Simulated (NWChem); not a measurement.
trifluoromethane (CHF₃); SMILES FC(F)F

```xyz
5

F      0.8805     0.8805    -0.1260
C      0.0000     0.0000     0.3340
F      0.3223    -1.2028    -0.1260
F     -1.2028     0.3223    -0.1260
H      0.0000     0.0000     1.4372
```
Atoms are numbered in this order, from 1.

Program: NWChem. Geometry: optimised at PBE0/def2-SVP. Ions are spin-unrestricted doublets at the neutral geometry; other ion states weren't tried.

For level PBE/def2-TZVP:

- vertical ionisation energy, ΔSCF (eV): 13.61
- −ε(HOMO) (eV): 9.38

### Question
Estimate the same quantities for level PBE0/def2-TZVP.

### Answer
| Quantity | Value |
|---|---|
| vertical ionisation energy, ΔSCF (eV) | 14.27 |
| −ε(HOMO) (eV) | 11.28 |
